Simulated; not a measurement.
Input for the program: FCI/cc-pVDZ on Li2, a point of a bond scan (R = 8.711 Å).

Input:
```yaml
crystal:
  periodic: [false, false, false]
  atoms:
    - {symbol: Li, position_ang: [-0.00000000, -0.00000000, -1.36104515]}
    - {symbol: Li, position_ang: [0.00000000, 0.00000000, 7.34964381]}
basis:
  gaussian:
    orbitals: cc-pVDZ
magnetization: {spin_polarized: false}
correlation: {method: fci, electrons: outside_noble_gas}
```

Output:

```
WARN dft: RAYON_NUM_THREADS=2 ignored (pool sized by the plan → 2); use --threads N
Functional definition: HF
integrals: 0.01 GiB planned
458 factors; integrals over basis functions are off by at most 1.2e-7 eV
mean field: 0.05 GiB planned
mean field evaluation 1: about -402.3680 eV, gradient 6.0e-1 eV
mean field evaluation 2: about -402.3680 eV, gradient 6.0e-1 eV
mean field evaluation 4: about -402.3879 eV, gradient 2.9e-2 eV
mean field evaluation 8: about -402.3879 eV, gradient 9.0e-7 eV
mean field evaluation 16: about -402.2359 eV, gradient 3.2e-6 eV
mean field -402.38788753 eV, -14.7874821185 hartree, gradient 1.4e-6 eV, S^2 0.000000; 3 other end points of the search recorded, 0 dependent functions left out; unrestricted orbitals would lower it
mean field evaluation 32: about -404.4930 eV, gradient 4.4e-4 eV
determinant -402.38788753 eV, -14.7874821185 hartree, with singles and doubles -404.04417441 eV, -14.8483495385 hartree
determinant -402.23586083 eV, -14.7818952402 hartree, with singles and doubles -404.00855035 eV, -14.8470403786 hartree
determinant -402.38788753 eV, -14.7874821185 hartree, with singles and doubles -404.49506533 eV, -14.8649194742 hartree
determinant -402.23586083 eV, -14.7818952402 hartree, with singles and doubles -404.49508705 eV, -14.8649202725 hartree
unrestricted determinant -404.49298903 eV, -14.8648431718 hartree, S^2 0.9999
2 core orbitals not correlated
reference -402.38788753 eV, -14.7874821185 hartree; 1, 1 occupied and 25, 25 virtual orbitals, 458 factors
configuration interaction: 0.02 GiB planned
state -404.49505830 eV, -14.8649192161 hartree
2 core orbitals not correlated
configuration interaction: 0.02 GiB planned
state -404.49508436 eV, -14.8649201736 hartree
Total energy: -404.49508436 eV, -14.8649201736 hartree
```

The run converged.

Cost: very roughly 1.3 core-seconds.
